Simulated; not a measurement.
Rock-salt SrSe was calculated with Hartree–Fock (PAW).

Run with plane-wave cutoff 460 eV, 8×8×8 k mesh, Fermi–Dirac smearing 0.01 eV, scalar-relativistic PAW data made under PBE.

Properties against volume:

```csv
V (Å³/atom),P (GPa),direct gap at Γ (eV),smallest gap on the k mesh (eV)
32.219,2.22,9.759,8.987
33.365,0.64,9.536,9.033
33.915,-0.02,9.434,9.052
34.763,-0.94,9.282,9.076
35.611,-1.75,9.138,9.097
```

The fundamental gap (9.05 eV at the equilibrium volume, on the SCF mesh) lies elsewhere than Γ–Γ.

Note: the cell is over a tenth larger than the published one: the level's own overestimate first of all, though another phase or state, or a fault of the published cell, is possible.

Spin–orbit coupling is not included.

The program is an electronic-structure code.
